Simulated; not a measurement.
## Molecular dynamics of AlFH₃N

input.yaml

```yaml
crystal:
  periodic: [false, false, false]
  atoms:
    - { symbol: Al, position_ang: [-0.0175, -0.003964, 0.059874] }
    - { symbol: "N", position_ang: [0.010411, 0.000146, 1.822541] }
    - { symbol: H, position_ang: [-0.811377, -0.070123, 2.414847] }
    - { symbol: H, position_ang: [0.842796, 0.072765, 2.399723] }
    - { symbol: F, position_ang: [1.441177, 0.122338, -0.738833] }
    - { symbol: H, position_ang: [-1.353007, -0.121161, -0.763151] }
basis:
  gaussian: { orbitals: def2-SVP }
hamiltonian:
  xc: r2scan
  dispersion: d4
md:
  timestep: 0.5
  n_steps: 250
  ensemble: nvt_langevin
  temperature: 500.0
  initial_velocities: maxwell_boltzmann
  seed: 11653
  friction: 0.001
```

Run as:

```bash
$ dft run input.yaml --threads 1 --pin off --max-ram 2048MiB --backend cpu --events-out ev --progress --plain --runs-dir out
```

It starts from a relaxed structure.

Output, in part (one step line in 3, the closing report, with atoms numbered from 0):

```
md step     0: t =     0.00 fs  T =   416.7 K  F+E_penalty+E_count = -10847.37812296 eV  E_kin = 0.323150 eV  (26 SCF iters)
md step     3: t =     1.50 fs  T =   397.6 K  F+E_penalty+E_count = -10847.36564866 eV  E_kin = 0.308382 eV  (30 SCF iters)
md step     6: t =     3.00 fs  T =   393.4 K  F+E_penalty+E_count = -10847.35057226 eV  E_kin = 0.305124 eV  (29 SCF iters)
md step     9: t =     4.50 fs  T =   362.8 K  F+E_penalty+E_count = -10847.34476833 eV  E_kin = 0.281346 eV  (29 SCF iters)
md step    12: t =     6.00 fs  T =   345.1 K  F+E_penalty+E_count = -10847.33680124 eV  E_kin = 0.267656 eV  (28 SCF iters)
md step    15: t =     7.50 fs  T =   336.4 K  F+E_penalty+E_count = -10847.32948865 eV  E_kin = 0.260906 eV  (29 SCF iters)
md step    18: t =     9.00 fs  T =   339.7 K  F+E_penalty+E_count = -10847.32049235 eV  E_kin = 0.263484 eV  (28 SCF iters)
md step    21: t =    10.50 fs  T =   297.1 K  F+E_penalty+E_count = -10847.29919600 eV  E_kin = 0.230408 eV  (29 SCF iters)
md step    24: t =    12.00 fs  T =   292.4 K  F+E_penalty+E_count = -10847.28393757 eV  E_kin = 0.226775 eV  (29 SCF iters)
md step    27: t =    13.50 fs  T =   314.8 K  F+E_penalty+E_count = -10847.29040382 eV  E_kin = 0.244116 eV  (29 SCF iters)
md step    30: t =    15.00 fs  T =   296.7 K  F+E_penalty+E_count = -10847.29537286 eV  E_kin = 0.230123 eV  (29 SCF iters)
md step    33: t =    16.50 fs  T =   307.2 K  F+E_penalty+E_count = -10847.29954435 eV  E_kin = 0.238263 eV  (28 SCF iters)
md step    36: t =    18.00 fs  T =   306.4 K  F+E_penalty+E_count = -10847.30276549 eV  E_kin = 0.237595 eV  (27 SCF iters)
md step    39: t =    19.50 fs  T =   317.7 K  F+E_penalty+E_count = -10847.29402903 eV  E_kin = 0.246359 eV  (29 SCF iters)
md step    42: t =    21.00 fs  T =   342.7 K  F+E_penalty+E_count = -10847.29438283 eV  E_kin = 0.265820 eV  (29 SCF iters)
md step    45: t =    22.50 fs  T =   348.3 K  F+E_penalty+E_count = -10847.31378078 eV  E_kin = 0.270117 eV  (30 SCF iters)
md step    48: t =    24.00 fs  T =   348.5 K  F+E_penalty+E_count = -10847.31869621 eV  E_kin = 0.270265 eV  (29 SCF iters)
md step    51: t =    25.50 fs  T =   355.6 K  F+E_penalty+E_count = -10847.31017346 eV  E_kin = 0.275760 eV  (30 SCF iters)
md step    54: t =    27.00 fs  T =   348.1 K  F+E_penalty+E_count = -10847.30253778 eV  E_kin = 0.269962 eV  (30 SCF iters)
md step    57: t =    28.50 fs  T =   348.8 K  F+E_penalty+E_count = -10847.29415810 eV  E_kin = 0.270536 eV  (29 SCF iters)
md step    60: t =    30.00 fs  T =   353.9 K  F+E_penalty+E_count = -10847.29474777 eV  E_kin = 0.274437 eV  (30 SCF iters)
md step    63: t =    31.50 fs  T =   372.4 K  F+E_penalty+E_count = -10847.31236169 eV  E_kin = 0.288851 eV  (28 SCF iters)
md step    66: t =    33.00 fs  T =   381.7 K  F+E_penalty+E_count = -10847.32654176 eV  E_kin = 0.296059 eV  (29 SCF iters)
md step    69: t =    34.50 fs  T =   369.7 K  F+E_penalty+E_count = -10847.31695556 eV  E_kin = 0.286741 eV  (29 SCF iters)
md step    72: t =    36.00 fs  T =   367.3 K  F+E_penalty+E_count = -10847.31555273 eV  E_kin = 0.284848 eV  (28 SCF iters)
md step    75: t =    37.50 fs  T =   385.8 K  F+E_penalty+E_count = -10847.32026444 eV  E_kin = 0.299229 eV  (28 SCF iters)
md step    78: t =    39.00 fs  T =   372.0 K  F+E_penalty+E_count = -10847.32479320 eV  E_kin = 0.288544 eV  (28 SCF iters)
md step    81: t =    40.50 fs  T =   379.2 K  F+E_penalty+E_count = -10847.33478072 eV  E_kin = 0.294129 eV  (28 SCF iters)
md step    84: t =    42.00 fs  T =   404.2 K  F+E_penalty+E_count = -10847.33843187 eV  E_kin = 0.313504 eV  (29 SCF iters)
md step    87: t =    43.50 fs  T =   396.1 K  F+E_penalty+E_count = -10847.32268205 eV  E_kin = 0.307235 eV  (28 SCF iters)
md step    90: t =    45.00 fs  T =   387.2 K  F+E_penalty+E_count = -10847.31128414 eV  E_kin = 0.300269 eV  (29 SCF iters)
md step    93: t =    46.50 fs  T =   417.5 K  F+E_penalty+E_count = -10847.32186019 eV  E_kin = 0.323821 eV  (27 SCF iters)
md step    96: t =    48.00 fs  T =   453.6 K  F+E_penalty+E_count = -10847.33150267 eV  E_kin = 0.351804 eV  (29 SCF iters)
md step    99: t =    49.50 fs  T =   459.1 K  F+E_penalty+E_count = -10847.33479471 eV  E_kin = 0.356093 eV  (28 SCF iters)
md step   102: t =    51.00 fs  T =   458.2 K  F+E_penalty+E_count = -10847.33526080 eV  E_kin = 0.355398 eV  (29 SCF iters)
md step   105: t =    52.50 fs  T =   435.7 K  F+E_penalty+E_count = -10847.31888301 eV  E_kin = 0.337888 eV  (29 SCF iters)
md step   108: t =    54.00 fs  T =   418.7 K  F+E_penalty+E_count = -10847.30703592 eV  E_kin = 0.324721 eV  (30 SCF iters)
md step   111: t =    55.50 fs  T =   422.5 K  F+E_penalty+E_count = -10847.31768669 eV  E_kin = 0.327708 eV  (30 SCF iters)
md step   114: t =    57.00 fs  T =   418.6 K  F+E_penalty+E_count = -10847.32364400 eV  E_kin = 0.324646 eV  (29 SCF iters)
md step   117: t =    58.50 fs  T =   419.2 K  F+E_penalty+E_count = -10847.31381842 eV  E_kin = 0.325088 eV  (29 SCF iters)
md step   120: t =    60.00 fs  T =   408.6 K  F+E_penalty+E_count = -10847.30792627 eV  E_kin = 0.316893 eV  (29 SCF iters)
md step   123: t =    61.50 fs  T =   385.4 K  F+E_penalty+E_count = -10847.29510264 eV  E_kin = 0.298863 eV  (29 SCF iters)
md step   126: t =    63.00 fs  T =   374.2 K  F+E_penalty+E_count = -10847.28376417 eV  E_kin = 0.290195 eV  (29 SCF iters)
md step   129: t =    64.50 fs  T =   406.2 K  F+E_penalty+E_count = -10847.29299262 eV  E_kin = 0.315005 eV  (30 SCF iters)
md step   132: t =    66.00 fs  T =   429.6 K  F+E_penalty+E_count = -10847.30527383 eV  E_kin = 0.333144 eV  (29 SCF iters)
md step   135: t =    67.50 fs  T =   393.9 K  F+E_penalty+E_count = -10847.29145760 eV  E_kin = 0.305472 eV  (29 SCF iters)
md step   138: t =    69.00 fs  T =   398.6 K  F+E_penalty+E_count = -10847.28500745 eV  E_kin = 0.309112 eV  (28 SCF iters)
md step   141: t =    70.50 fs  T =   403.5 K  F+E_penalty+E_count = -10847.29036959 eV  E_kin = 0.312925 eV  (29 SCF iters)
md step   144: t =    72.00 fs  T =   411.3 K  F+E_penalty+E_count = -10847.28677817 eV  E_kin = 0.318984 eV  (29 SCF iters)
md step   147: t =    73.50 fs  T =   425.0 K  F+E_penalty+E_count = -10847.30161115 eV  E_kin = 0.329644 eV  (28 SCF iters)
md step   150: t =    75.00 fs  T =   445.1 K  F+E_penalty+E_count = -10847.31769163 eV  E_kin = 0.345207 eV  (27 SCF iters)
md step   153: t =    76.50 fs  T =   417.9 K  F+E_penalty+E_count = -10847.29586509 eV  E_kin = 0.324111 eV  (29 SCF iters)
md step   156: t =    78.00 fs  T =   404.2 K  F+E_penalty+E_count = -10847.28930643 eV  E_kin = 0.313501 eV  (29 SCF iters)
md step   159: t =    79.50 fs  T =   403.2 K  F+E_penalty+E_count = -10847.30630847 eV  E_kin = 0.312671 eV  (30 SCF iters)
md step   162: t =    81.00 fs  T =   398.9 K  F+E_penalty+E_count = -10847.30581939 eV  E_kin = 0.309342 eV  (29 SCF iters)
md step   165: t =    82.50 fs  T =   419.1 K  F+E_penalty+E_count = -10847.31378322 eV  E_kin = 0.325050 eV  (29 SCF iters)
md step   168: t =    84.00 fs  T =   411.5 K  F+E_penalty+E_count = -10847.32913623 eV  E_kin = 0.319169 eV  (29 SCF iters)
md step   171: t =    85.50 fs  T =   398.5 K  F+E_penalty+E_count = -10847.30951719 eV  E_kin = 0.309024 eV  (29 SCF iters)
md step   174: t =    87.00 fs  T =   374.5 K  F+E_penalty+E_count = -10847.29115539 eV  E_kin = 0.290447 eV  (29 SCF iters)
md step   177: t =    88.50 fs  T =   390.6 K  F+E_penalty+E_count = -10847.30709013 eV  E_kin = 0.302920 eV  (30 SCF iters)
md step   180: t =    90.00 fs  T =   377.9 K  F+E_penalty+E_count = -10847.30086273 eV  E_kin = 0.293115 eV  (30 SCF iters)
md step   183: t =    91.50 fs  T =   352.0 K  F+E_penalty+E_count = -10847.28946775 eV  E_kin = 0.273011 eV  (29 SCF iters)
md step   186: t =    93.00 fs  T =   356.1 K  F+E_penalty+E_count = -10847.29501389 eV  E_kin = 0.276200 eV  (30 SCF iters)
md step   189: t =    94.50 fs  T =   317.5 K  F+E_penalty+E_count = -10847.28585353 eV  E_kin = 0.246250 eV  (30 SCF iters)
md step   192: t =    96.00 fs  T =   288.3 K  F+E_penalty+E_count = -10847.26702089 eV  E_kin = 0.223604 eV  (30 SCF iters)
md step   195: t =    97.50 fs  T =   307.3 K  F+E_penalty+E_count = -10847.28152347 eV  E_kin = 0.238328 eV  (29 SCF iters)
md step   198: t =    99.00 fs  T =   330.9 K  F+E_penalty+E_count = -10847.28520677 eV  E_kin = 0.256665 eV  (29 SCF iters)
md step   201: t =   100.50 fs  T =   313.9 K  F+E_penalty+E_count = -10847.26462161 eV  E_kin = 0.243433 eV  (30 SCF iters)
md step   204: t =   102.00 fs  T =   300.5 K  F+E_penalty+E_count = -10847.26427546 eV  E_kin = 0.233049 eV  (29 SCF iters)
md step   207: t =   103.50 fs  T =   311.0 K  F+E_penalty+E_count = -10847.27491012 eV  E_kin = 0.241206 eV  (30 SCF iters)
md step   210: t =   105.00 fs  T =   297.9 K  F+E_penalty+E_count = -10847.26263140 eV  E_kin = 0.231057 eV  (30 SCF iters)
md step   213: t =   106.50 fs  T =   318.7 K  F+E_penalty+E_count = -10847.27724749 eV  E_kin = 0.247140 eV  (30 SCF iters)
md step   216: t =   108.00 fs  T =   352.8 K  F+E_penalty+E_count = -10847.29629965 eV  E_kin = 0.273585 eV  (30 SCF iters)
md step   219: t =   109.50 fs  T =   324.7 K  F+E_penalty+E_count = -10847.27294279 eV  E_kin = 0.251799 eV  (30 SCF iters)
md step   222: t =   111.00 fs  T =   316.8 K  F+E_penalty+E_count = -10847.27258133 eV  E_kin = 0.245716 eV  (30 SCF iters)
md step   225: t =   112.50 fs  T =   320.5 K  F+E_penalty+E_count = -10847.28640021 eV  E_kin = 0.248594 eV  (27 SCF iters)
md step   228: t =   114.00 fs  T =   296.4 K  F+E_penalty+E_count = -10847.26643742 eV  E_kin = 0.229849 eV  (30 SCF iters)
md step   231: t =   115.50 fs  T =   323.5 K  F+E_penalty+E_count = -10847.28281274 eV  E_kin = 0.250856 eV  (30 SCF iters)
md step   234: t =   117.00 fs  T =   336.9 K  F+E_penalty+E_count = -10847.29601195 eV  E_kin = 0.261301 eV  (29 SCF iters)
md step   237: t =   118.50 fs  T =   307.7 K  F+E_penalty+E_count = -10847.26756307 eV  E_kin = 0.238652 eV  (30 SCF iters)
md step   240: t =   120.00 fs  T =   317.5 K  F+E_penalty+E_count = -10847.27073122 eV  E_kin = 0.246214 eV  (29 SCF iters)
md step   243: t =   121.50 fs  T =   344.5 K  F+E_penalty+E_count = -10847.29227903 eV  E_kin = 0.267162 eV  (30 SCF iters)
md step   246: t =   123.00 fs  T =   332.6 K  F+E_penalty+E_count = -10847.28158335 eV  E_kin = 0.257970 eV  (29 SCF iters)
md step   249: t =   124.50 fs  T =   345.3 K  F+E_penalty+E_count = -10847.29164830 eV  E_kin = 0.267772 eV  (30 SCF iters)
md step   250: t =   125.00 fs  T =   374.9 K  F+E_penalty+E_count = -10847.30266162 eV  E_kin = 0.290780 eV  (28 SCF iters)
Total energy: -10847.30267222 eV, -398.6310206381 hartree
Atom 0 at     0.005860     0.187732     0.051624 Å, force    -0.147350     0.601717    -0.260658 eV/Å
Atom 1 at    -0.159768    -1.107448     1.233360 Å, force     1.106289     0.441427     0.190647 eV/Å
Atom 2 at    -1.016947    -1.542863     1.497465 Å, force    -0.865176    -0.397230    -0.002905 eV/Å
Atom 3 at     0.521623    -1.312144     1.959945 Å, force     0.097963    -0.030466    -0.068404 eV/Å
Atom 4 at     1.331897     1.215094    -0.088889 Å, force    -0.191383    -0.528936     0.199317 eV/Å
Atom 5 at    -1.204150     0.534495    -0.894602 Å, force    -0.000343    -0.086513    -0.057997 eV/Å
Dipole moment:    -0.172190    -0.388647     0.319942 e Å
```

All steps were run. The mean temperature of the second half is 28 % below the set value. A run of 0.12 ps of so small a system gives no equilibrium averages.

The same pairs are bonded in the first frame and the last. Pairs count as bonded within 1.25 times the sum of covalent radii (0.12 Å more for H–H).

Last frame:

```xyz
6
Properties=species:S:1:pos:R:3
Al 0.006 0.188 0.052
N -0.160 -1.107 1.233
H -1.017 -1.543 1.498
H 0.522 -1.312 1.960
F 1.332 1.215 -0.089
H -1.204 0.534 -0.895
```

Run time: 9.7 min on 1 thread of Arm Neoverse V2 (shared host), peak memory 0.11 GiB.
